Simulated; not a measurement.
# CH2AlN (AlH2(CN)): levels of theory compared

Aim: a comparison of 6 runs (B3LYP/STO-3G, PBE0/STO-3G, SVWN5/STO-3G, r2SCAN/STO-3G, RPA@PBE/STO-3G, UCCSD(T)/STO-3G) of CH2AlN (AlH2(CN)). 

The calculation is run with an electronic-structure code.

65 further runs of the same task are left out: 13 that didn't finish, 52 set aside as unsound or not needed.

## (1) The molecule

The species is CH2AlN (5 atoms), meant as a singlet with charge 0. SMILES: `[H][Al]([H])[C]#N`. The N5–C4 distance was set to 1.731 Å, away from the relaxed value.

Bond lengths: Al1–C4 1.977 Å, C4–N5 1.731 Å, Al1–H2 1.545 Å, Al1–H3 1.546 Å. Angles: Al1–C4–N5 179.7°, H2–Al1–C4 120.1°, H3–Al1–C4 120.4°, H2–Al1–H3 119.5°.

## (2) The energy at B3LYP/STO-3G (run 1)

File molecule.yaml:

```yaml
crystal:
  periodic: [false, false, false]
  atoms:
    - {symbol: Al, position_ang: [0.638927, 1.117484, 0.014605]}
    - {symbol: H, position_ang: [2.183177, 1.119814, 0.065405]}
    - {symbol: H, position_ang: [-0.124633, 2.461244, -0.017175]}
    - {symbol: C, position_ang: [-0.349123, -0.594346, -0.008085]}
    - {symbol: N, position_ang: [-1.205910, -2.098530, -0.028080]}
basis:
  gaussian:
    orbitals: STO-3G
hamiltonian:
  xc: {name: B3LYP}
accuracy: high
```

The run is started by

```
dft run molecule.yaml --threads 1 --pin off --max-ram 2610MiB --events-out events.jsonl --progress --plain --runs-dir runs
```

Standard output:

```text
Warning: RAYON_NUM_THREADS=1 ignored (pool sized by the plan → 1); use --threads N
Functional definition: B3LYP
  name "B3LYP"
  parameter a0 = 0.2
  parameter ax = 0.72
  parameter ac = 0.81
  exchange = (1 - a0 - ax)*slater_x + ax*b88_x + a0*exact_x
  correlation = (1 - ac)*vwn_rpa_c + ac*lyp_c
362 factors; integrals over basis functions are off by at most 3.7e-9 eV
mean field evaluation 1: about -9025.3847 eV, gradient 6.4e1 eV
mean field evaluation 2: about -8928.5380 eV, gradient 1.4e2 eV
mean field evaluation 4: about -9027.9169 eV, gradient 5.8e1 eV
mean field evaluation 8: about -9027.8180 eV, gradient 5.8e1 eV
mean field evaluation 16: about -9037.2143 eV, gradient 2.2e-7 eV
mean field -9037.21426959 eV, -332.1114987634 hartree, gradient 8.7e-9 eV, S^2 0.000000; 0 other end points of the search recorded, 0 dependent functions left out
reference -9037.21429780 eV, -332.1114998004 hartree; 14, 14 occupied and 7, 7 virtual orbitals, 362 factors
Total energy: -9037.21429780 eV, -332.1114998004 hartree
```

Run time: 1.5 s. Hardware: 1 thread of Arm Neoverse V1, shared host; peak memory 0.096 GiB.

## (3) A single-point energy at PBE0/STO-3G (run 2)

File job.yaml:

```yaml
crystal:
  periodic: [false, false, false]
  atoms:
    - symbol: Al
      position_ang: [0.638927, 1.117484, 0.014605]
    - symbol: H
      position_ang: [2.183177, 1.119814, 0.065405]
    - symbol: H
      position_ang: [-0.124633, 2.461244, -0.017175]
    - symbol: C
      position_ang: [-0.349123, -0.594346, -0.008085]
    - symbol: N
      position_ang: [-1.205910, -2.098530, -0.028080]
basis:
  gaussian:
    orbitals: STO-3G
total_charge: 0
hamiltonian:
  xc: pbe0
accuracy: high
```

The run is started by

```
dft run job.yaml --threads 1 --pin off --max-ram 2610MiB --events-out events.jsonl --progress --plain --runs-dir runs
```

Standard output:

```text
Warning: RAYON_NUM_THREADS=1 ignored (pool sized by the plan → 1); use --threads N
Functional definition: PBE0
  name "PBE0"
  parameter a = 0.25
  parameter kappa = 0.804
  parameter beta = 0.06672455060314922
  exchange = (1 - a)*pbe_x(kappa = kappa, mu = beta*pi^2/3) + a*exact_x
  correlation = pbe_c(beta = beta)
362 factors; integrals over basis functions are off by at most 3.7e-9 eV
mean field evaluation 1: about -9018.9710 eV, gradient 6.3e1 eV
mean field evaluation 2: about -8930.3963 eV, gradient 1.3e2 eV
mean field evaluation 4: about -9015.7247 eV, gradient 7.0e1 eV
mean field evaluation 8: about -9030.7346 eV, gradient 2.6e-1 eV
mean field -9030.73513559 eV, -331.8733949808 hartree, gradient 1.9e-8 eV, S^2 0.000000; 0 other end points of the search recorded, 0 dependent functions left out
reference -9030.73513693 eV, -331.8733950301 hartree; 14, 14 occupied and 7, 7 virtual orbitals, 362 factors
Total energy: -9030.73513693 eV, -331.8733950301 hartree
```

Wall time 1.3 s (1 thread of Arm Neoverse V1, shared host); peak memory 0.095 GiB.

## (4) The energy at SVWN5/STO-3G (run 3)

File in.yaml:

```yaml
crystal:
  periodic: [false, false, false]
  atoms:
    - symbol: Al
      position_ang: [0.638927, 1.117484, 0.014605]
    - symbol: H
      position_ang: [2.183177, 1.119814, 0.065405]
    - symbol: H
      position_ang: [-0.124633, 2.461244, -0.017175]
    - symbol: C
      position_ang: [-0.349123, -0.594346, -0.008085]
    - symbol: N
      position_ang: [-1.205910, -2.098530, -0.028080]
basis:
  gaussian:
    orbitals: STO-3G
hamiltonian:
  xc: {name: SVWN5}
accuracy: high
```

The run is started by

```
dft run in.yaml --threads 1 --pin off --max-ram 2610MiB --events-out events.jsonl --progress --plain --runs-dir runs
```

Standard output:

```text
Warning: RAYON_NUM_THREADS=1 ignored (pool sized by the plan → 1); use --threads N
Functional definition: SVWN5
  name "SVWN5"
  exchange = slater_x
  correlation = vwn5_c
362 factors; integrals over basis functions are off by at most 3.7e-9 eV
mean field evaluation 1: about -8976.4083 eV, gradient 5.8e1 eV
mean field evaluation 2: about -8786.0929 eV, gradient 1.5e2 eV
mean field evaluation 4: about -8949.0500 eV, gradient 8.8e1 eV
mean field evaluation 8: about -8985.7735 eV, gradient 7.2e-3 eV
mean field -8985.64202205 eV, -330.2162536235 hartree, gradient 2.2e-8 eV, S^2 0.000000; 0 other end points of the search recorded, 0 dependent functions left out
reference -8985.64202379 eV, -330.2162536873 hartree; 14, 14 occupied and 7, 7 virtual orbitals, 362 factors
Total energy: -8985.64202379 eV, -330.2162536873 hartree
```

Wall time 0.85 s (1 thread of Arm Neoverse V1, shared host); peak memory 0.093 GiB.

Runs 4 to 5 aren't shown in full; the table further down has their settings and results.

## (5) The energy at UCCSD(T)/STO-3G (run 6)

File job.yaml:

```yaml
crystal:
  periodic: [false, false, false]
  atoms:
    - {symbol: Al, position_ang: [0.638927, 1.117484, 0.014605]}
    - {symbol: H, position_ang: [2.183177, 1.119814, 0.065405]}
    - {symbol: H, position_ang: [-0.124633, 2.461244, -0.017175]}
    - {symbol: C, position_ang: [-0.349123, -0.594346, -0.008085]}
    - {symbol: N, position_ang: [-1.205910, -2.098530, -0.028080]}
basis:
  gaussian:
    orbitals: STO-3G
magnetization:
  spin_polarized: true
accuracy: high
correlation:
  method: ccsd_t
  frozen_orbitals: {Al: 5, C: 1, H: 0, "N": 1}
scf:
  omitted_lower_state_checks: [cluster_reference, increment]
```

The run is started by

```
dft run job.yaml --threads 1 --pin off --max-ram 2610MiB --events-out events.jsonl --progress --plain --runs-dir runs
```

Standard output:

```text
Warning: RAYON_NUM_THREADS=1 ignored (pool sized by the plan → 1); use --threads N
[... 15 lines left out ...]
7 core orbitals not correlated: weight in the atoms' cores, before any rotation towards them, 0.999 or more for the frozen orbitals, at most 0.000 for the correlated occupied ones
[... 52 lines left out ...]
Total energy: -9015.62489629 eV, -331.3181039285 hartree
Checks for a lower state left out: cluster_reference, increment
```

Wall time 0.66 s (1 thread of Arm Neoverse V1, shared host).

## (6) All runs side by side

| run | level | frozen core orbitals | energy (Eh) | wall time |
| --- | --- | --- | --- | --- |
| 1 | B3LYP/STO-3G | – | -332.111500 | 1.5 s |
| 2 | PBE0/STO-3G | – | -331.873395 | 1.3 s |
| 3 | SVWN5/STO-3G | – | -330.216254 | 0.85 s |
| 4 | r2SCAN/STO-3G | – | -332.043828 | 3.3 s |
| 5 | RPA@PBE/STO-3G | 7 | -331.387000 | 2 s |
| 6 | UCCSD(T)/STO-3G | 7 | -331.318104 | 0.66 s |

## (7) Summary of results

| quantity | value |
| --- | --- |
| run 6: total energy | -331.31810 Eh |
| run 6: correlation energy (7 core orbitals frozen) | -121.9 mEh |
| run 6: (T) correction | -3.21 mEh |
| run 6: ⟨S²⟩ of the reference determinant | 2.105 |
| run 6: T1 diagnostic | 0.074 |

What this shows: Totals of different functionals can't be ranked against each other. In run 5 the log says that unrestricted orbitals would lower the reference, so the values rest on an unstable closed-shell determinant (other closed-shell runs at this shape may share the fault). In runs 1, 2, 3, 4, 5, 6 the basis is minimal, so the values are rough. Spin contamination of the reference: run 6 ⟨S²⟩ = 2.11. Where it is this large, the reference is a mixture of spin states, and values that rest on it are in doubt. All runs together took 9.6 s, the longest 3.3 s.
